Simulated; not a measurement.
Input (CCSD(T)/aug-cc-pVDZ):

Input:
```yaml
crystal:
  periodic: [false, false, false]
  atoms:
    - {symbol: C, position_ang: [-0.03124793, -0.06375843, -1.25786558]}
    - {symbol: C, position_ang: [0.00426770, -0.02343511, -0.00300284]}
    - {symbol: H, position_ang: [0.07165628, -0.76285566, -2.05909856]}
    - {symbol: O, position_ang: [0.01127814, 0.16075211, 1.20303864]}
basis:
  gaussian:
    orbitals: aug-cc-pVDZ
total_charge: -1
magnetization: {spin_polarized: false}
correlation: {method: ccsd_t, electrons: outside_noble_gas}
output: {forces: true}
```

Output:

```
Functional definition: HF
integrals: 0.06 GiB planned
782 factors; integrals over basis functions are off by at most 7.8e-4 eV
mean field: 0.15 GiB planned
mean field evaluation 1: about -4110.6320 eV, gradient 2.8e1 eV
mean field evaluation 2: about -4110.6330 eV, gradient 2.8e1 eV
mean field evaluation 4: about -4112.7427 eV, gradient 3.3e0 eV
mean field evaluation 8: about -4112.7866 eV, gradient 3.2e-1 eV
mean field evaluation 16: about -4112.7413 eV, gradient 3.3e0 eV
mean field -4112.78772227 eV, -151.1421610459 hartree, gradient 1.3e-6 eV, S^2 0.000000; 0 other end points of the search recorded, 0 dependent functions left out
3 core orbitals not correlated
reference -4112.78772227 eV, -151.1421610459 hartree; 8, 8 occupied and 67, 67 virtual orbitals, 782 factors
densities: 0.29 GiB planned
second order -12.89885963 eV of doubles, -0.00000000 eV of singles
coupled cluster: 0.21 GiB planned
cycle   1  -12.49749823 eV  change    4.0e-1 eV  update   1.1e-1
cycle   2  -12.89931277 eV  change   -4.0e-1 eV  update   4.1e-2
cycle   3  -13.01098787 eV  change   -1.1e-1 eV  update   1.9e-2
cycle   4  -13.01066371 eV  change    3.2e-4 eV  update   5.7e-3
cycle   5  -13.00693487 eV  change    3.7e-3 eV  update   2.1e-3
cycle   6  -13.00772486 eV  change   -7.9e-4 eV  update   8.8e-4
cycle   7  -13.00777189 eV  change   -4.7e-5 eV  update   3.8e-4
cycle   8  -13.00758363 eV  change    1.9e-4 eV  update   2.0e-4
cycle   9  -13.00757803 eV  change    5.6e-6 eV  update   8.4e-5
cycle  10  -13.00764744 eV  change   -6.9e-5 eV  update   3.4e-5
cycle  11  -13.00759644 eV  change    5.1e-5 eV  update   1.5e-5
cycle  12  -13.00759757 eV  change   -1.1e-6 eV  update   5.8e-6
cycle  13  -13.00759990 eV  change   -2.3e-6 eV  update   2.5e-6
perturbative correction -0.63137842 eV, -0.0232027289 hartree
the calculation of the forces begins
Total energy: -4126.42670059 eV, -151.6433842542 hartree
Atom 0 at    -0.031248    -0.063758    -1.257866 Å, force    -0.136689     0.349585    -2.084563 eV/Å
Atom 1 at     0.004268    -0.023435    -0.003003 Å, force     0.074897    -0.231953     0.922498 eV/Å
Atom 2 at     0.071656    -0.762856    -2.059099 Å, force     0.058756    -0.399709    -0.460436 eV/Å
Atom 3 at     0.011278     0.160752     1.203039 Å, force     0.003037     0.282077     1.622501 eV/Å
Dipole moment:     0.044946    -0.216298     0.134309 e Å
```

It need not be the lowest isomer of its formula. Whether it binds its extra electron was not tested at this geometry.
